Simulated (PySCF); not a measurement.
# C3H3F3: the cost of one run

Programs: PySCF 2.14.0, with density-fitted response routines of our own. Each step states its level of theory. These are calculated values for one molecule in the gas phase, unless marked as measured. Atoms are numbered from 0 throughout.

**1. The starting structure**

9 atoms, charge 0, multiplicity 1; geometry from: GFN2-xTB. The atoms were then displaced at random by about 0.01 Å, so the start is not that level's minimum.

Bonds of the start (Å): F0–C1 1.36, C1–C2 1.33, C2–C3 1.45, C3–F4 1.37, C3–F5 1.36, C1–H6 1.08, C2–H7 1.08, C3–H8 1.10.

**2. Relaxing the molecule at PBE0-D3(BJ)/def2-SVP**

Job settings and geometry (Å):

```
{"job": {"xc": "PBE0", "basis": "def2-SVP", "d3": "d3bj", "grid": 1, "shake": 0.01, "kind": "geom"}, "charge": 0, "multiplicity": 1}
F      2.590810    -0.108520     0.035580
C      1.306050     0.323720    -0.108120
C      0.272390    -0.483980     0.104780
C     -1.097550    -0.045750    -0.041930
F     -1.803510    -0.196780     1.123290
F     -1.235710     1.262350    -0.380860
H      1.251600     1.356830    -0.423800
H      0.451110    -1.494150     0.435170
H     -1.677370    -0.630880    -0.777830
```

The run is started by

```sh
> OMP_NUM_THREADS=1 python probes_run.py task.json out
```

This one command runs all jobs of the session in turn.

**Question.** How long does this first job take on 1 thread of Intel Xeon Platinum 8259CL at 2.50GHz, shared host, and how much memory does it need?

About 35 s, with a peak of 0.41 GiB.
